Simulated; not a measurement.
Input file for the program: R-HF/def2-TZVPP on C2H2 (SMILES C#C).

Input:
```yaml
crystal:
  periodic: [false, false, false]
  atoms:
    - {symbol: C, position_ang: [0.00000000, 0.00000000, -0.59013231]}
    - {symbol: C, position_ang: [0.00000000, 0.00000000, 0.59013231]}
    - {symbol: H, position_ang: [-0.00000000, -0.00000000, -1.64466410]}
    - {symbol: H, position_ang: [-0.00000000, -0.00000000, 1.64466410]}
basis:
  gaussian:
    orbitals: def2-TZVPP
hamiltonian:
  xc: {name: HF}
accuracy: high
phonons: {}
scf: {lower_state_search: off}
```

The log:

```
WARN dft: RAYON_NUM_THREADS=2 ignored (pool sized by the plan → 2); use --threads N
Functional definition: HF
these checks for a lower state are left out or cut short: stability, starts, cluster_reference, orbital_swaps, neighbouring_geometries, increment
integrals: 0.09 GiB planned
1378 factors; integrals over basis functions are off by at most 1.8e-9 eV
mean field: 0.16 GiB planned
mean field evaluation 1: about -2089.7647 eV, gradient 2.4e1 eV
mean field evaluation 2: about -2089.7662 eV, gradient 2.4e1 eV
mean field evaluation 4: about -2091.2704 eV, gradient 1.7e0 eV
mean field evaluation 8: about -2091.2805 eV, gradient 7.0e-7 eV
mean field -2091.28052758 eV, -76.8531418678 hartree, gradient 2.2e-8 eV, S^2 0.000000; 0 other end points of the search recorded, 0 dependent functions left out
the calculation of the forces begins
reference -2091.28052758 eV, -76.8531418678 hartree; 7, 7 occupied and 83, 83 virtual orbitals, 1378 factors
these checks for a lower state are left out or cut short: stability, starts, cluster_reference, orbital_swaps, neighbouring_geometries, increment
integrals: 0.09 GiB planned
1378 factors; integrals over basis functions are off by at most 1.8e-9 eV
mean field: 0.16 GiB planned
mean field evaluation 16: about -2091.2805 eV, gradient 1.9e-6 eV
mean field -2091.28050562 eV, -76.8531410606 hartree, gradient 1.9e-8 eV, S^2 0.000000; 0 other end points of the search recorded, 0 dependent functions left out
the calculation of the forces begins
reference -2091.28050562 eV, -76.8531410606 hartree; 7, 7 occupied and 83, 83 virtual orbitals, 1378 factors
these checks for a lower state are left out or cut short: stability, starts, cluster_reference, orbital_swaps, neighbouring_geometries, increment
integrals: 0.09 GiB planned
1378 factors; integrals over basis functions are off by at most 1.8e-9 eV
mean field: 0.16 GiB planned
mean field -2091.28050562 eV, -76.8531410606 hartree, gradient 1.8e-8 eV, S^2 0.000000; 0 other end points of the search recorded, 0 dependent functions left out
the calculation of the forces begins
reference -2091.28050562 eV, -76.8531410606 hartree; 7, 7 occupied and 83, 83 virtual orbitals, 1378 factors
these checks for a lower state are left out or cut short: stability, starts, cluster_reference, orbital_swaps, neighbouring_geometries, increment
integrals: 0.09 GiB planned
1378 factors; integrals over basis functions are off by at most 1.8e-9 eV
mean field: 0.16 GiB planned
mean field evaluation 32: about -2091.2805 eV, gradient 1.9e-6 eV
mean field -2091.28050562 eV, -76.8531410606 hartree, gradient 1.8e-8 eV, S^2 0.000000; 0 other end points of the search recorded, 0 dependent functions left out
the calculation of the forces begins
reference -2091.28050562 eV, -76.8531410606 hartree; 7, 7 occupied and 83, 83 virtual orbitals, 1378 factors
these checks for a lower state are left out or cut short: stability, starts, cluster_reference, orbital_swaps, neighbouring_geometries, increment
integrals: 0.09 GiB planned
1378 factors; integrals over basis functions are off by at most 1.8e-9 eV
mean field: 0.16 GiB planned
mean field -2091.28050562 eV, -76.8531410606 hartree, gradient 2.0e-8 eV, S^2 0.000000; 0 other end points of the search recorded, 0 dependent functions left out
the calculation of the forces begins
reference -2091.28050562 eV, -76.8531410606 hartree; 7, 7 occupied and 83, 83 virtual orbitals, 1378 factors
these checks for a lower state are left out or cut short: stability, starts, cluster_reference, orbital_swaps, neighbouring_geometries, increment
integrals: 0.09 GiB planned
1378 factors; integrals over basis functions are off by at most 1.8e-9 eV
mean field: 0.16 GiB planned
mean field -2091.27999824 eV, -76.8531224149 hartree, gradient 8.4e-9 eV, S^2 0.000000; 0 other end points of the search recorded, 0 dependent functions left out
the calculation of the forces begins
reference -2091.27999824 eV, -76.8531224149 hartree; 7, 7 occupied and 83, 83 virtual orbitals, 1378 factors
these checks for a lower state are left out or cut short: stability, starts, cluster_reference, orbital_swaps, neighbouring_geometries, increment
integrals: 0.09 GiB planned
1378 factors; integrals over basis functions are off by at most 1.8e-9 eV
mean field: 0.16 GiB planned
mean field -2091.28000043 eV, -76.8531224953 hartree, gradient 6.7e-9 eV, S^2 0.000000; 0 other end points of the search recorded, 0 dependent functions left out
the calculation of the forces begins
reference -2091.28000043 eV, -76.8531224953 hartree; 7, 7 occupied and 83, 83 virtual orbitals, 1378 factors
these checks for a lower state are left out or cut short: stability, starts, cluster_reference, orbital_swaps, neighbouring_geometries, increment
integrals: 0.09 GiB planned
1378 factors; integrals over basis functions are off by at most 1.8e-9 eV
mean field: 0.16 GiB planned
mean field evaluation 64: about -2091.2805 eV, gradient 1.3e-5 eV
mean field -2091.28052125 eV, -76.8531416351 hartree, gradient 2.7e-8 eV, S^2 0.000000; 0 other end points of the search recorded, 0 dependent functions left out
the calculation of the forces begins
reference -2091.28052125 eV, -76.8531416351 hartree; 7, 7 occupied and 83, 83 virtual orbitals, 1378 factors
these checks for a lower state are left out or cut short: stability, starts, cluster_reference, orbital_swaps, neighbouring_geometries, increment
integrals: 0.09 GiB planned
1378 factors; integrals over basis functions are off by at most 1.8e-9 eV
mean field: 0.16 GiB planned
mean field -2091.28052125 eV, -76.8531416351 hartree, gradient 2.7e-8 eV, S^2 0.000000; 0 other end points of the search recorded, 0 dependent functions left out
the calculation of the forces begins
reference -2091.28052125 eV, -76.8531416351 hartree; 7, 7 occupied and 83, 83 virtual orbitals, 1378 factors
these checks for a lower state are left out or cut short: stability, starts, cluster_reference, orbital_swaps, neighbouring_geometries, increment
integrals: 0.09 GiB planned
1378 factors; integrals over basis functions are off by at most 1.8e-9 eV
mean field: 0.16 GiB planned
mean field -2091.28052125 eV, -76.8531416351 hartree, gradient 2.7e-8 eV, S^2 0.000000; 0 other end points of the search recorded, 0 dependent functions left out
the calculation of the forces begins
reference -2091.28052125 eV, -76.8531416351 hartree; 7, 7 occupied and 83, 83 virtual orbitals, 1378 factors
these checks for a lower state are left out or cut short: stability, starts, cluster_reference, orbital_swaps, neighbouring_geometries, increment
integrals: 0.09 GiB planned
1378 factors; integrals over basis functions are off by at most 1.8e-9 eV
mean field: 0.16 GiB planned
mean field -2091.28052125 eV, -76.8531416351 hartree, gradient 2.7e-8 eV, S^2 0.000000; 0 other end points of the search recorded, 0 dependent functions left out
the calculation of the forces begins
reference -2091.28052125 eV, -76.8531416351 hartree; 7, 7 occupied and 83, 83 virtual orbitals, 1378 factors
these checks for a lower state are left out or cut short: stability, starts, cluster_reference, orbital_swaps, neighbouring_geometries, increment
integrals: 0.09 GiB planned
1378 factors; integrals over basis functions are off by at most 1.8e-9 eV
mean field: 0.16 GiB planned
mean field evaluation 96: about -2091.2804 eV, gradient 6.9e-9 eV
mean field -2091.28039174 eV, -76.8531368758 hartree, gradient 6.9e-9 eV, S^2 0.000000; 0 other end points of the search recorded, 0 dependent functions left out
the calculation of the forces begins
reference -2091.28039174 eV, -76.8531368758 hartree; 7, 7 occupied and 83, 83 virtual orbitals, 1378 factors
these checks for a lower state are left out or cut short: stability, starts, cluster_reference, orbital_swaps, neighbouring_geometries, increment
integrals: 0.09 GiB planned
1378 factors; integrals over basis functions are off by at most 1.8e-9 eV
mean field: 0.16 GiB planned
mean field -2091.28039303 eV, -76.8531369231 hartree, gradient 9.4e-9 eV, S^2 0.000000; 0 other end points of the search recorded, 0 dependent functions left out
the calculation of the forces begins
reference -2091.28039303 eV, -76.8531369231 hartree; 7, 7 occupied and 83, 83 virtual orbitals, 1378 factors
Total energy: -2091.28052758 eV, -76.8531418678 hartree
Atom 0 at     0.000000     0.000000    -0.590132 Å, force     0.000000     0.000000     0.000015 eV/Å
Atom 1 at     0.000000     0.000000     0.590132 Å, force    -0.000000    -0.000000    -0.000015 eV/Å
Atom 2 at    -0.000000    -0.000000    -1.644664 Å, force    -0.000000    -0.000000    -0.000010 eV/Å
Atom 3 at     0.000000     0.000000     1.644664 Å, force     0.000000     0.000000     0.000010 eV/Å
Dipole moment:    -0.000000     0.000000     0.000000 e Å
Vibrations: 811.73 811.73 867.52 867.52 2213.19 3556.90 3667.00 cm⁻¹, zero-point energy 0.793226 eV
Checks for a lower state left out: stability, starts, cluster_reference, orbital_swaps, neighbouring_geometries, increment
```

The run converged.

Cost: very roughly 20 core-seconds.
